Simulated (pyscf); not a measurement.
Structures and frequencies: ωB97X-D3(BJ)/def2-SVP in PySCF. MP2 and CC: frozen core, UHF for open shells. ΔMP2 is the change of the MP2 total energy from the triple- to the quadruple-zeta basis.

How much does it cost (ΔH, 298 K, CCSD(T)/def2-TZVPP + ΔMP2(QZVPP)) to split :HC–O–CH₂–OH [singlet] at its C–O bond into •HC=O + •H₂C–OH?

C–O to •HC=O + •H₂C–OH: 0.65 eV. The radicals are drawn with the spin at the cut bond; how far it spreads was not checked. :HC–O–CH₂–OH [singlet] lies 4.11 eV over its isomer H₃C–C(=O)–OH, and others may lie lower still (electronic energy, ωB97M-D3(BJ)). Other isomers of •H₂C–OH were not searched in full and may lie lower. The CCSD(T) − MP2 part came from the unnamed code, without density fitting, on the same reference.
